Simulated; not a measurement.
Job for the program: FCI/cc-pVDZ on LiH, a point of a bond scan (R = 1.591 Å).

Input:
```yaml
crystal:
  periodic: [false, false, false]
  atoms:
    - {symbol: Li, position_ang: [-0.00000000, -0.00000000, -0.39767504]}
    - {symbol: H, position_ang: [0.00000000, 0.00000000, 1.19302512]}
basis:
  gaussian:
    orbitals: cc-pVDZ
magnetization: {spin_polarized: false}
correlation: {method: fci, electrons: outside_noble_gas}
```

### Question
Predict the final total energy.

### Answer
-8.0144 hartree.
